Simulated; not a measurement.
**BH2S2: harmonic frequencies at the relaxed geometry**

At which frequencies does BH2S2 vibrate? Wanted for BH2S2: harmonic frequencies at the relaxed geometry. SMILES: S[B]S.

All numbers are computed with an electronic-structure code, driven from Python. Level of theory: Hartree-Fock/def2-SVP.

**1. The structure**

Bond lengths: S1–B2 1.860 Å, B2–S3 1.853 Å, S1–H4 1.358 Å, S3–H5 1.407 Å. Angles: S1–B2–S3 117.8°, B2–S1–H4 91.3°, B2–S3–H5 93.2°.

No structure file is read: the coordinates are typed or built in the script.

**2. The code**

freq_bh2s2.py

```python
"""Harmonic frequencies of BH2S2 at its relaxed geometry."""

import dft as az
from ase import Atoms
import numpy as np


def main() -> None:
    atoms = Atoms(["S", "B", "S", "H", "H"], positions=[
        [-1.4294, -0.0606, -0.9074],
        [-0.1273, 0.9333, -0.0264],
        [1.6366, 0.3902, -0.1964],
        [-1.5909, -0.8665, 0.1741],
        [1.5609, -0.4701, 0.9147],
    ])
    bh2s2 = az.Crystal.molecule_from_ase(atoms)

    model = bh2s2.calculation()
    model = model.basis(gaussian="def2-SVP").functional("hf")
    model = model.spin("collinear", total=1)
    symbols = [site.symbol for site in bh2s2.cartesian_sites]
    start = np.array([site.position_ang for site in bh2s2.cartesian_sites], dtype=float)
    report = model.relax(force_tolerance=0.003, max_steps=100).run().report
    end = np.array(report["positions_ang"])

    print("final positions (A) and the move of each atom")
    for symbol, xyz, old in zip(symbols, end, start):
        print(f"{symbol:2s} {xyz[0]:10.5f} {xyz[1]:10.5f} {xyz[2]:10.5f}   {np.linalg.norm(xyz - old):7.4f}")

    # frequencies need a stationary point, so they are taken at the relaxed geometry
    minimum = az.Crystal.molecule()
    for symbol, place in zip(symbols, end):
        minimum = minimum.atom(symbol, place.tolist())
    vibrating = (
        minimum.calculation()
        .basis(gaussian="def2-SVP")
        .functional("hf")
        .spin("collinear", total=1)
        .phonons(temperatures=(298.15, 498.15, 100))
    )
    vib = vibrating.run().report["vibrations"]
    sums = vib["harmonic_sums"]
    modes = [m["omega_inv_cm"] for m in sums["modes_at_gamma"] if m["rigid_motion"] == "no"]
    print("frequencies (1/cm):", " ".join(f"{w:.0f}" for w in modes))
    print("imaginary modes:", sum(w < 0 for w in modes), " zero-point energy:", round(sums["zero_point_energy_ev"], 4), "eV")
    print("T (K)   F_vib (eV)   S_vib (meV/K)   C_vib (meV/K)")
    for row in zip(sums["temperatures_k"], sums["vibrational_free_energy_ev"], vib["entropy_ev_per_k"], vib["heat_capacity_ev_per_k"]):
        print(f"{row[0]:6.1f} {row[1]:11.4f} {1000 * row[2]:13.4f} {1000 * row[3]:15.4f}")


if __name__ == "__main__":
    main()
```

**3. The input behind the calls**

The engine receives this input (first run):

```yaml
crystal:
  periodic: [false, false, false]
  atoms:
    - { symbol: S, position_ang: [-1.4294, -0.0606, -0.9074] }
    - { symbol: B, position_ang: [-0.1273, 0.9333, -0.0264] }
    - { symbol: S, position_ang: [1.6366, 0.3902, -0.1964] }
    - { symbol: H, position_ang: [-1.5909, -0.8665, 0.1741] }
    - { symbol: H, position_ang: [1.5609, -0.4701, 0.9147] }
basis:
  gaussian:
    orbitals: def2-SVP
hamiltonian:
  xc: hf
magnetization:
  spin_polarized: true
  initial_magnetization: 1.0
relax:
  f_tol: 0.003
  max_steps: 100
```

**4. The run**

Launch:

```bash
> python freq_bh2s2.py
```

The log of the run:

```text
final positions (A) and the move of each atom
S    -1.57734    0.09587   -0.57412    0.3968
B     0.00818    0.90894   -0.55661    0.5478
S     1.59604    0.53959    0.16288    0.3912
H    -1.30003   -0.99256    0.15845    0.3174
H     1.32306   -0.62555    0.76800    0.3198
frequencies (1/cm): 250 371 406 598 859 1000 1062 2801 2803
imaginary modes: 0  zero-point energy: 0.6291 eV
T (K)   F_vib (eV)   S_vib (meV/K)   C_vib (meV/K)
 298.1      0.6092        0.1965          0.3052
 398.1      0.5844        0.2970          0.3885
 498.1      0.5500        0.3908          0.4482
```

It took 37 s on 1 thread of Intel Xeon at 2.70GHz, shared host; peak memory 0.2 GiB.

**5. What changed from run to run**

The engine's inputs for the other runs:

Run 2, against run 1:

```diff
@@ -4,5 +4,5 @@
-    - { symbol: S, position_ang: [-1.4294, -0.0606, -0.9074] }
-    - { symbol: B, position_ang: [-0.1273, 0.9333, -0.0264] }
-    - { symbol: S, position_ang: [1.6366, 0.3902, -0.1964] }
-    - { symbol: H, position_ang: [-1.5909, -0.8665, 0.1741] }
-    - { symbol: H, position_ang: [1.5609, -0.4701, 0.9147] }
+    - { symbol: S, position_ang: [-1.5773445194540947, 0.0958718594582546, -0.5741196164146377] }
+    - { symbol: B, position_ang: [0.008181619879318232, 0.9089389259649321, -0.5566108044453277] }
+    - { symbol: S, position_ang: [1.5960355305688674, 0.5395943615297609, 0.16287935435683623] }
+    - { symbol: H, position_ang: [-1.3000334598040986, -0.9925571538813452, 0.1584507184580925] }
+    - { symbol: H, position_ang: [1.3230608288100074, -0.6255479930716022, 0.7680003480450367] }
@@ -17,3 +17,5 @@
-relax:
-  f_tol: 0.003
-  max_steps: 100
+phonons:
+  temperatures:
+    t_min: 298.15
+    t_max: 498.15
+    t_step: 100.0
```

Lines on the test bed's own set-up are left out of the output.

**6. The engine's runs**

The 2 runs, in the order started:

```
run  kind of run  energy from run 1 (eV)  <S²>  SCF cycles in all  CPU time (s)
  1   relaxation                  0.0000  0.76                186            13
  2      phonons                  0.0000  0.76                200            23
```

**7. How the relaxation of run 1 went**

Step by step:

| step | E - E(step 1) (eV) | largest force component (eV/Å) |
| --- | --- | --- |
| 1 | 0.0000 | 1.6196 |
| 2 | -0.1306 | 0.6990 |
| 3 | -0.2717 | 1.5148 |
| 4 | -0.7237 | 1.9299 |
| 5 | -1.0085 | 1.8377 |
| 6 | -1.2446 | 0.9870 |
| 7 | -1.3152 | 0.2398 |
| 8 | -1.3176 | 0.1285 |
| 9 | -1.3220 | 0.0686 |
| 10 | -1.3223 | 0.0020 |

Step 1 is the start.

Before: Bond lengths: S1–B2 1.860 Å, B2–S3 1.853 Å, S1–H4 1.358 Å, S3–H5 1.407 Å. Angles: S1–B2–S3 117.8°, B2–S1–H4 91.3°, B2–S3–H5 93.2°.

After: Bond lengths: S1–B2 1.782 Å, B2–S3 1.782 Å, S1–H4 1.341 Å, S3–H5 1.341 Å. Angles: S1–B2–S3 134.6°, B2–S1–H4 100.4°, B2–S3–H5 100.4°.

**8. Vibrations**

Frequencies (cm⁻¹; negative: imaginary): 250, 371, 406, 598, 859, 1000, 1062, 2801, 2803.

**9. Results**

| quantity | value |
| --- | --- |
| runs compared | 2 |
| moves of the relaxation of run 1 | 9 |
| energy gained in run 1 | 1.322 eV |
| last largest force component of run 1 | 0.0020 eV/Å |
| highest frequency | 2803 cm⁻¹ |
| imaginary modes | 0 |
| zero-point energy | 0.629 eV |

**Reading.** Run 1: After 9 moves the largest shift is 0.548 Å, of atom 2 (B). All frequencies are real, so the geometry is a minimum. The values are harmonic; measured fundamentals also hold anharmonic shifts, mostly downward for stretches. The frequencies are harmonic and unscaled, in a modest basis. The result belongs to the one conformer reached from this start, and soft torsions count as harmonic oscillators. The species is open-shell (spin multiplicity 2).
